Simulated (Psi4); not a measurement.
**AlNH3O (SMILES [NH2][Al][OH]) at U-wB97X-D/6-311++G(2d,2p) (sweep point 8)**

Aim: the vertical ionisation energy of AlNH3O at U-wB97X-D/6-311++G(2d,2p) (sweep point 8), from 2 runs. 

The calculation is run with Psi4 1.11.

## Step 1: The molecule

AlNH3O: 6 atoms, total charge 0, spin state doublet. As SMILES, `[NH2][Al][OH]`. The shape is that of a PBE0-D4/def2-TZVP optimisation. This is one conformer, not always the lowest.

Bond lengths: N1–Al2 1.769 Å, Al2–O3 1.705 Å, N1–H4 1.009 Å, N1–H5 1.006 Å, O3–H6 0.956 Å. Angles: N1–Al2–O3 116.1°, Al2–N1–H4 124.1°, Al2–N1–H5 125.0°, Al2–O3–H6 122.8°, H4–N1–H5 110.9°.

## Step 2: The energy at U-wB97X-D/6-311++G(2d,2p) (sweep point 8)

The input, input.dat:

```
memory 1600 mb

molecule {
  0 2
  N     -1.74591797     0.45391222    -1.43770364
  Al     1.12476499     1.13629232     0.13360364
  O      2.25652197    -1.16879561     2.08096641
  H     -2.71043418    -1.17843321    -1.24192801
  H     -2.63560103     1.62818803    -2.63956945
  H      3.79022369    -0.99229519     3.01751468
  units bohr
  symmetry c1
}

set globals {
  basis                6-311++G(2d,2p)
  reference            uks
  puream               true
  scf_type             pk
  dft_radial_points    99
  dft_spherical_points 590
  maxiter              150
}

energy_value, wavefunction = energy('wb97x-d', return_wfn=True)
```

Started as:

```bash
psi4 -i input.dat -o output.dat -n 1
```

output.dat:

```text
Psi4 1.11 release

   => Loading Basis Set <=

    Name: 6-311++G(2D,2P)
    Role: ORBITAL
    Keyword: BASIS

   => WB97X-D: Empirical Dispersion <=

    Chai and Head-Gordon Dispersion Correction

        s6 =       1.000000

         ---------------------------------------------------------
                                   SCF
                              UKS Reference
                        1 Threads,   1525 MiB Core
         ---------------------------------------------------------

  ==> Geometry <==

    Molecular point group: c1
    Full point group: C1

    Geometry (in Bohr), charge = 0, multiplicity = 2:

       Center              X                  Y                   Z               Mass
    ------------   -----------------  -----------------  -----------------  -----------------
         N           -2.419626956401     0.157701880528    -1.702468689717    14.003074004430
         AL           0.451056003599     0.840081980528    -0.131161409717    26.981538530000
         O            1.582812983599    -1.465005949472     1.816201360283    15.994914619570
         H           -3.384143166401    -1.474643549472    -1.506693059717     1.007825032230
         H           -3.309310016401     1.331977690528    -2.904334499717     1.007825032230
         H            3.116514703599    -1.288505529472     2.752749630283     1.007825032230

  Running in c1 symmetry.

  Rotational constants: A =      1.20143  B =      0.21392  C =      0.18159 [cm^-1]
  Rotational constants: A =  36018.08456  B =   6413.10813  C =   5443.82225 [MHz]
  Nuclear repulsion =   93.731213377113235

  Charge       = 0
  Multiplicity = 2
  Electrons    = 31
  Nalpha       = 16
  Nbeta        = 15

  ==> Algorithm <==

  SCF Algorithm Type is PK.
  DIIS enabled.
  MOM disabled.
  Fractional occupation disabled.
  Guess Type is SAD.
  Energy threshold   = 1.00e-06
  Density threshold  = 1.00e-06
  Integral threshold = 1.00e-12

  ==> Primary Basis <==

  Basis Set: 6-311++G(2D,2P)
    Blend: 6-311++G(2D,2P)
    Number of shells: 55
    Number of basis functions: 119
    Number of Cartesian functions: 125
    Spherical Harmonics?: true
    Max angular momentum: 2

  ==> DFT Potential <==

   => LibXC <=

    Version 7.1.2

   => Composite Functional: WB97X-D <=

    wB97X-D Hyb-GGA Exchange-Correlation Functional

    Deriv               =              1
    GGA                 =           TRUE
    Meta                =          FALSE

    Exchange Hybrid     =           TRUE
    MP2 Hybrid          =          FALSE

   => Exchange-Correlation Functionals <=

    1.0000   wB97X-D range-separated functional

   => Exact (HF) Exchange <=

    0.7780            HF,LR [omega = 0.2000]
    0.2220               HF

   => LibXC Density Thresholds  <==

    XC_HYB_GGA_XC_WB97X_D:  1.00E-14

   => Molecular Quadrature <=

    Radial Scheme          =       TREUTLER
    Pruning Scheme         =           NONE
    Nuclear Scheme         =       TREUTLER

    Blocking Scheme        =         OCTREE
    BS radius alpha        =              1
    Pruning alpha          =              1
    Radial Points          =             99
    Spherical Points       =            590
    Total Points           =         338023
    Total Blocks           =           2513
    Max Points             =            256
    Max Functions          =            119
    Weights Tolerance      =       1.00E-15

  ==> Integral Setup <==

  Using in-core PK algorithm.
   Calculation information:
      Number of atoms:                   6
      Number of AO shells:              55
      Number of primitives:             90
      Number of atomic orbitals:       125
      Number of basis functions:       119

      Integral cutoff                 1.00e-12
      Number of threads:                 1

  Performing in-core PK
  Using 76480110 doubles for integral storage.
  We computed 1059555 shell quartets total.
  Whereas there are 1186570 unique shell quartets.

  Computing range-separated integrals for PK
  We computed 1059555 wK shell quartets total.
  Whereas there are 1186570 wK unique shell quartets.

  ==> DiskJK: Disk-Based J/K Matrices <==

    J tasked:                  Yes
    K tasked:                  Yes
    wK tasked:                 Yes
    Omega:               2.000E-01
    Memory [MiB]:             1029
    Schwarz Cutoff:          1E-12

  Cached 12.5% of DFT collocation blocks in 0.105 [GiB].

  Minimum eigenvalue in the overlap matrix is 6.3904864180E-04.
  Reciprocal condition number of the overlap matrix is 7.4503914532E-05.
    Using symmetric orthogonalization.

  ==> Pre-Iterations <==

  SCF Guess: Superposition of Atomic Densities via on-the-fly atomic UHF (no occupation information).

   -------------------------
    Irrep   Nso     Nmo
   -------------------------
     A        119     119
   -------------------------
    Total     119     119
   -------------------------

  ==> Iterations <==

                        Total Energy        Delta E     RMS |[F,P]|

   @UKS iter SAD:  -373.25935148754309   -3.73259e+02   0.00000e+00
   @UKS iter   1:  -373.78251054424760   -5.23159e-01   9.39336e-03 DIIS/ADIIS
   @UKS iter   2:  -373.47683195622665    3.05679e-01   1.16244e-02 DIIS/ADIIS
   @UKS iter   3:  -374.26172996139837   -7.84898e-01   9.31702e-04 DIIS/ADIIS
   @UKS iter   4:  -374.26509940090426   -3.36944e-03   5.52993e-04 DIIS/ADIIS
   @UKS iter   5:  -374.26679074803508   -1.69135e-03   1.23024e-04 DIIS/ADIIS
   @UKS iter   6:  -374.26694230518541   -1.51557e-04   3.05518e-05 DIIS
   @UKS iter   7:  -374.26697134048624   -2.90353e-05   9.53317e-06 DIIS
   @UKS iter   8:  -374.26697539124052   -4.05075e-06   2.60649e-06 DIIS
   @UKS iter   9:  -374.26697566281837   -2.71578e-07   7.93811e-07 DIIS
  Energy and wave function converged.

  ==> Post-Iterations <==

   Electrons on quadrature grid:
      Nalpha   =   16.0000000884 ; deviation = 8.845e-08
      Nbeta    =   15.0000000753 ; deviation = 7.535e-08
      Ntotal   =   31.0000001638 ; deviation = 1.638e-07

   @Spin Contamination Metric:   1.351832101E-03
   @S^2 Expected:                7.500000000E-01
   @S^2 Observed:                7.513518321E-01
   @S   Expected:                5.000000000E-01
   @S   Observed:                5.000000000E-01

    Orbital Energies [Eh]
    ---------------------

    Alpha Occupied:

       1A    -56.165158     2A    -19.231087     3A    -14.400086
       4A     -4.239804     5A     -2.781302     6A     -2.779887
       7A     -2.775828     8A     -1.075294     9A     -0.925367
      10A     -0.593663    11A     -0.562893    12A     -0.502046
      13A     -0.443610    14A     -0.412670    15A     -0.344640
      16A     -0.274782

    Alpha Virtual:

      17A      0.037646    18A      0.045674    19A      0.050757
      20A      0.059081    21A      0.086223    22A      0.087856
      23A      0.098126    24A      0.106671    25A      0.136020
      26A      0.158378    27A      0.208563    28A      0.210287
      29A      0.225731    30A      0.237251    31A      0.252535
      32A      0.264266    33A      0.266285    34A      0.274149
      35A      0.275839    36A      0.309549    37A      0.313841
      38A      0.355158    39A      0.364924    40A      0.393436
      41A      0.409060    42A      0.415407    43A      0.436882
      44A      0.475831    45A      0.594287    46A      0.631797
      47A      0.635213    48A      0.674963    49A      0.716108
      50A      0.726667    51A      0.768856    52A      0.821408
      53A      0.824029    54A      0.848896    55A      0.852825
      56A      0.876598    57A      0.898492    58A      0.953811
      59A      1.029080    60A      1.077535    61A      1.125078
      62A      1.148267    63A      1.150246    64A      1.234370
      65A      1.280880    66A      1.293260    67A      1.363920
      68A      1.374329    69A      1.381613    70A      1.452916
      71A      1.460693    72A      1.517454    73A      1.541709
      74A      1.550623    75A      1.551951    76A      1.687784
      77A      1.739815    78A      1.821877    79A      1.853377
      80A      1.891482    81A      1.956661    82A      2.111214
      83A      2.357765    84A      2.513323    85A      2.798211
      86A      2.827314    87A      2.990397    88A      3.708566
      89A      3.772320    90A      3.853337    91A      3.857906
      92A      3.969472    93A      4.000468    94A      4.029972
      95A      4.161509    96A      4.200453    97A      4.273757
      98A      4.470775    99A      4.672301   100A      5.036041
     101A      5.044815   102A      5.061518   103A      5.138335
     104A      5.216116   105A      5.392355   106A      5.623898
     107A      5.958397   108A      6.025020   109A      6.897196
     110A      6.981988   111A      6.994040   112A      7.269674
     113A      7.524646   114A      8.110830   115A      8.282925
     116A      8.528307   117A     35.755429   118A     50.094980
     119A    120.574115

    Beta Occupied:

       1A    -56.162306     2A    -19.228894     3A    -14.398304
       4A     -4.236797     5A     -2.779047     6A     -2.774770
       7A     -2.773349     8A     -1.069381     9A     -0.921911
      10A     -0.590043    11A     -0.559569    12A     -0.490819
      13A     -0.428437    14A     -0.410154    15A     -0.342882

    Beta Virtual:

      16A     -0.041000    17A      0.056055    18A      0.056622
      19A      0.059693    20A      0.085832    21A      0.102490
      22A      0.106931    23A      0.119475    24A      0.123838
      25A      0.152481    26A      0.174377    27A      0.212199
      28A      0.213130    29A      0.233300    30A      0.248535
      31A      0.255767    32A      0.268566    33A      0.276816
      34A      0.279069    35A      0.287864    36A      0.315775
      37A      0.340466    38A      0.374216    39A      0.376710
      40A      0.398486    41A      0.415584    42A      0.418020
      43A      0.448946    44A      0.491020    45A      0.598613
      46A      0.634050    47A      0.636050    48A      0.677020
      49A      0.720165    50A      0.727157    51A      0.777353
      52A      0.821725    53A      0.827442    54A      0.857510
      55A      0.869086    56A      0.878565    57A      0.913116
      58A      0.957913    59A      1.028735    60A      1.082735
      61A      1.126396    62A      1.151254    63A      1.151323
      64A      1.238033    65A      1.288424    66A      1.296714
      67A      1.369324    68A      1.394383    69A      1.395594
      70A      1.461014    71A      1.474219    72A      1.518604
      73A      1.545083    74A      1.559221    75A      1.562334
      76A      1.690998    77A      1.746192    78A      1.823531
      79A      1.857339    80A      1.893585    81A      1.960827
      82A      2.118039    83A      2.359893    84A      2.519101
      85A      2.799628    86A      2.828255    87A      2.991512
      88A      3.709904    89A      3.773159    90A      3.855471
      91A      3.857470    92A      3.971212    93A      4.002129
      94A      4.030702    95A      4.163317    96A      4.201269
      97A      4.274952    98A      4.475495    99A      4.676113
     100A      5.037989   101A      5.049949   102A      5.064340
     103A      5.140236   104A      5.224674   105A      5.398502
     106A      5.626930   107A      5.960611   108A      6.029017
     109A      6.905153   110A      6.990374   111A      6.996791
     112A      7.277020   113A      7.529544   114A      8.112136
     115A      8.287947   116A      8.530716   117A     35.757182
     118A     50.096923   119A    120.577277

    Final Occupation by Irrep:
              A
    DOCC [    15 ]
    SOCC [     1 ]
    NA   [    16 ]
    NB   [    15 ]

  @UKS Final Energy:  -374.26697566281837

   => Energetics <=

    Nuclear Repulsion Energy =             93.7312133771132352
    One-Electron Energy =                -704.1446001458065211
    Two-Electron Energy =                 261.2629160017281151
    DFT Exchange-Correlation Energy =     -25.1156742976652438
    Empirical Dispersion Energy =          -0.0008305981879761
    VV10 Nonlocal Energy =                  0.0000000000000000
    Total Energy =                       -374.2669756628183677

  UHF NO Occupations:
  HONO-2 :   14  A 1.9998091
  HONO-1 :   15  A 1.9996321
  HONO-0 :   16  A 1.0000000
  LUNO+0 :   17  A 0.0003679
  LUNO+1 :   18  A 0.0001909
  LUNO+2 :   19  A 0.0000905
  LUNO+3 :   20  A 0.0000057

Computation Completed

Properties will be evaluated at   0.000000,   0.000000,   0.000000 [a0]

Properties computed using the SCF density matrix

 Multipole Moments:

 ------------------------------------------------------------------------------------
     Multipole            Electronic (a.u.)      Nuclear  (a.u.)        Total (a.u.)
 ------------------------------------------------------------------------------------

 L = 1.  Multiply by 2.5417464519 to convert [e a0] to [Debye]
 Dipole X            :          2.0720039           -1.9880953            0.0839086
 Dipole Y            :          1.4550389           -1.1262401            0.3287988
 Dipole Z            :          0.6376326           -0.7510462           -0.1134136
 Magnitude           :                                                    0.3577876

 ------------------------------------------------------------------------------------

	total time  =         28 seconds =       0.47 minutes

    Psi4 run time: 0:00:28.27
```

It took 30 s on 1 thread of Intel Xeon Platinum 8488C (Sapphire Rapids), shared host; peak memory 0.91 GiB.

(Part 1 of 2 ends here.)
